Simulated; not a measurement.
# One shape, several levels: doublet AlH4

Wanted: a comparison of 6 runs (U-r2SCAN0/6-31G, U-wB97X/3-21G, U-wB97X/6-31G, UB2PLYP/6-31G, UMP2/3-21G, UBCCD(T)/3-21G) of doublet AlH4. 

The results are computed with an electronic-structure code.

6 further runs of the same task are left out: 6 that didn't finish.

### 1 Starting point

AlH4: 5 atoms, total charge 0, spin state doublet. SMILES of the parent species: `[H][Al-]([H])([H])[H]`. Geometry: a GFN2-xTB relaxation, a rough one for these elements and not checked as a minimum. That shape belongs to the parent species and isn't relaxed for this state.

Bond lengths: Al1–H2 1.627 Å, Al1–H3 1.628 Å, Al1–H4 1.628 Å, Al1–H5 1.628 Å. Angles: H2–Al1–H3 109.3°, H2–Al1–H4 109.4°, H2–Al1–H5 109.6°, H3–Al1–H4 109.3°, H3–Al1–H5 109.5°, H4–Al1–H5 109.6°.

### 2 The energy at U-r2SCAN0/6-31G (run 1)

Contents of input.yaml:

```yaml
crystal:
  periodic: [false, false, false]
  atoms:
    - {symbol: Al, position_ang: [-0.001450, -0.001080, -0.000010]}
    - {symbol: H, position_ang: [0.012860, -0.019320, 1.627070]}
    - {symbol: H, position_ang: [1.530040, 0.013000, -0.552880]}
    - {symbol: H, position_ang: [-0.773910, 1.334120, -0.520140]}
    - {symbol: H, position_ang: [-0.767540, -1.326720, -0.554050]}
basis:
  gaussian:
    orbitals: 6-31G
magnetization:
  spin_polarized: true
  initial_magnetization: 1
hamiltonian:
  xc: {name: r2SCAN0}
accuracy: high
```

Command:

```console
$ dft run input.yaml --threads 1 --pin off --max-ram 2610MiB --events-out events.jsonl --progress --plain --runs-dir runs
```

The program printed:

```text
Warning: RAYON_NUM_THREADS=1 ignored (pool sized by the plan → 1); use --threads N
Functional definition: r2SCAN0
  name "r2SCAN0"
  parameter a = 0.25
  parameter k0 = 0.174
  parameter k1 = 0.065
  parameter a1 = 4.9479
  exchange = (1 - a)*r2scan_x(k0 = k0, k1 = k1, a1 = a1) + a*exact_x
  correlation = r2scan_c
483 factors; integrals over basis functions are off by at most 2.6e-9 eV
mean field evaluation 1: about -6655.1544 eV, gradient 6.9e0 eV
mean field evaluation 2: about -6655.5263 eV, gradient 3.8e0 eV
mean field evaluation 4: about -6655.7106 eV, gradient 3.6e-1 eV
mean field evaluation 8: about -6655.7719 eV, gradient 1.1e-1 eV
mean field evaluation 16: about -6655.7907 eV, gradient 3.7e-1 eV
mean field evaluation 32: about -6655.7409 eV, gradient 2.1e0 eV
mean field -6655.82047626 eV, -244.5968910255 hartree, gradient 5.0e-8 eV, S^2 0.770250; 4 other end points of the search recorded, 0 dependent functions left out
reference -6655.82047866 eV, -244.5968911137 hartree; 9, 8 occupied and 12, 13 virtual orbitals, 483 factors
Total energy: -6655.82047866 eV, -244.5968911137 hartree
```

It took 9.3 s on 1 thread of Arm Neoverse V1, shared host; peak memory 0.2 GiB.

### 3 A single-point energy at U-wB97X/3-21G (run 2)

Changes to input.yaml since step 2:

```diff
@@ -10,3 +10,3 @@
   gaussian:
-    orbitals: 6-31G
+    orbitals: 3-21G.json
 magnetization:
@@ -15,3 +15,3 @@
 hamiltonian:
-  xc: {name: r2SCAN0}
+  xc: {name: wB97X}
 accuracy: high
```

The basis set 3-21G is read from a file made from the Basis Set Exchange's data (not shown).

Command:

```console
$ dft run input.yaml --threads 1 --pin off --max-ram 2610MiB --events-out events.jsonl --progress --plain --runs-dir runs
```

The program printed, shortened:

```text
Warning: RAYON_NUM_THREADS=1 ignored (pool sized by the plan → 1); use --threads N
Functional definition: wB97X
  name "wB97X"
[...]
      + exact_x_lr(omega)
[...]
      + integral(e_c_pw_opposite_spin*poly(b97_u_opposite, 1, cos1, cos2, cos3, cos4))
424 factors; integrals over basis functions are off by at most 3.4e-9 eV
182 factors; integrals over basis functions are off by at most 1.0e-9 eV
[...]
mean field -6620.33851869 eV, -243.2929531353 hartree, gradient 2.4e-8 eV, S^2 0.766069; 4 other end points of the search recorded, 0 dependent functions left out
reference -6620.33851573 eV, -243.2929530266 hartree; 9, 8 occupied and 12, 13 virtual orbitals, 424 factors
Total energy: -6620.33851573 eV, -243.2929530266 hartree
```

Wall time 14 s (1 thread of Arm Neoverse V1, shared host); peak memory 0.37 GiB.

Runs 3 to 4 aren't shown in full; the table further down has their settings and results.

### 4 The energy at UMP2/3-21G (run 5)

Contents of run.yaml:

```yaml
crystal:
  periodic: [false, false, false]
  atoms:
    - {symbol: Al, position_ang: [-0.001450, -0.001080, -0.000010]}
    - {symbol: H, position_ang: [0.012860, -0.019320, 1.627070]}
    - {symbol: H, position_ang: [1.530040, 0.013000, -0.552880]}
    - {symbol: H, position_ang: [-0.773910, 1.334120, -0.520140]}
    - {symbol: H, position_ang: [-0.767540, -1.326720, -0.554050]}
basis:
  gaussian: {orbitals: 3-21G.json}
magnetization: {spin_polarized: true, initial_magnetization: 1}
correlation: {method: mp2, frozen_orbitals: {Al: 5, H: 0}}
accuracy: high
```

The basis set 3-21G is read from a file made from the Basis Set Exchange's data (not shown).

Command:

```console
$ dft run run.yaml --threads 1 --pin off --max-ram 2610MiB --events-out events.jsonl --progress --plain --runs-dir runs
```

The program printed, shortened:

```text
Warning: RAYON_NUM_THREADS=1 ignored (pool sized by the plan → 1); use --threads N
Functional definition: HF
  name "HF"
[...]
424 factors; integrals over basis functions are off by at most 3.4e-9 eV
[...]
mean field -6605.03367658 eV, -242.7305105617 hartree, gradient 6.7e-8 eV, S^2 0.762209; 6 other end points of the search recorded, 0 dependent functions left out
5 core orbitals not correlated: weight in the atoms' cores, before any rotation towards them, 1.000 or more for the frozen orbitals, at most 0.000 for the correlated occupied ones
reference -6605.03367658 eV, -242.7305105617 hartree; 4, 3 occupied and 12, 13 virtual orbitals, 424 factors
second order -1.26406024 eV of doubles, -0.00000000 eV of singles
Total energy: -6606.29773683 eV, -242.7769639189 hartree
```

Wall time 0.26 s (1 thread of Arm Neoverse V1, shared host).

### 5 The energy at UBCCD(T)/3-21G (run 6)

Changes to run.yaml since step 4:

```diff
@@ -11,3 +11,4 @@
 magnetization: {spin_polarized: true, initial_magnetization: 1}
-correlation: {method: mp2, frozen_orbitals: {Al: 5, H: 0}}
+correlation: {method: bccd_t, frozen_orbitals: {Al: 5, H: 0}}
 accuracy: high
+scf: {omitted_lower_state_checks: [cluster_reference, increment]}
```

The basis set 3-21G is read from a file made from the Basis Set Exchange's data (not shown).

Command:

```console
$ dft run run.yaml --threads 1 --pin off --max-ram 2610MiB --events-out events.jsonl --progress --plain --runs-dir runs
```

The program printed:

```text
Warning: RAYON_NUM_THREADS=1 ignored (pool sized by the plan → 1); use --threads N
[... 14 lines left out ...]
5 core orbitals not correlated: weight in the atoms' cores, before any rotation towards them, 1.000 or more for the frozen orbitals, at most 0.000 for the correlated occupied ones
[... 43 lines left out ...]
Total energy: -6606.93927415 eV, -242.8005399806 hartree
Checks for a lower state left out: cluster_reference, increment
```

It took 0.5 s on 1 thread of Arm Neoverse V1, shared host.

### 6 Overview of the runs

```
run            level  frozen core orbitals  energy (Eh)   ⟨S²⟩  wall time
  1  U-r2SCAN0/6-31G                     –  -244.596891  0.770      9.3 s
  2    U-wB97X/3-21G                     –  -243.292953  0.766       14 s
  3    U-wB97X/6-31G                     –  -244.616120  0.766       19 s
  4    UB2PLYP/6-31G                     5  -244.478855  0.783      6.6 s
  5       UMP2/3-21G                     5  -242.776964  0.762     0.26 s
  6   UBCCD(T)/3-21G                     5  -242.800540  0.762      0.5 s
```

### 7 Outcome

| quantity | value |
| --- | --- |
| run 6: total energy | -242.80054 Eh |
| run 6: correlation energy (5 core orbitals frozen) | -70.0 mEh |
| run 6: (T) correction | -1.24 mEh |
| run 6: ⟨S²⟩ of the reference determinant | 0.762 |

In words: Totals of different functionals can't be ranked against each other. All runs together took 50 s, the longest 19 s.
